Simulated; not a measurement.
HSiAs, triplet: reading a ladder of total energies

Geometry: a PBE0/def2-TZVP stationary point for this spin, not checked as a minimum.

```xyz
3

Si    0.0000   -0.1044    1.5718
As    0.0000    0.0229   -0.6206
H     0.0000    1.2046    2.3294
```

Basis cc-pVTZ. Correlated methods freeze the noble-gas cores and the filled d shells of p-block atoms, which leaves 10 electrons in 72 orbitals. R marks a restricted (for open shells ROHF) determinant. No spin–orbit coupling is included, and no scalar relativity.

Full CI isn't at hand for all of this; RCCSDT(Q) serves as the reference, and is uncertain by about the last step of the cluster series.

Runs differ by some tens of microhartree through their thresholds and, for an open shell, their frozen cores, so steps under 0.03 kcal/mol mean nothing.

| level | total energy (hartree) |
| --- | --- |
| RHF | -2523.691298 |
| RMP2 | -2523.897638 |
| RCCSD | -2523.927553 |
| RCCSD(T) | -2523.941690 |
| RCCSDT | -2523.943824 |
| RCCSDT(Q) | -2523.945045 |

What is the correlation energy at RCCSDT(Q), and what share of it do RMP2 and RCCSD recover?

E(corr) = -2523.945045 − (-2523.691298) = -0.253747 hartree = -6.905 eV. RMP2: -0.206340 / -0.253747 = 81.32 %. RCCSD: -0.236255 / -0.253747 = 93.11 %.

By how many kcal/mol does RCCSD(T) miss RCCSDT(Q) (1 hartree = 627.509 kcal/mol), and which steps make up the rest?

-2523.941690 − (-2523.945045) = 0.003355 hartree = 2.11 kcal/mol. Steps: RCCSDT − RCCSD(T) = -1.34, RCCSDT(Q) − RCCSDT = -0.77 kcal/mol. Differences between like states or geometries often cancel part of this.

Cost: 82 timed runs behind this (inputs of 3 atoms) took 1.2 to 95 s of wall time each (median 12 s), on 1 to 2 threads of AMD EPYC 7R13, plus one NVIDIA H100 GPU for 16 of the runs. For example: PBE0/cc-pVTZ (6 runs), 1.2 to 17 s each on one thread; CCSD(T)/cc-pVTZ (10 runs), 5.5 to 95 s each on one thread. Each time covers all that its run computed. The hosts and some GPUs were shared with other jobs. The program was a development build.
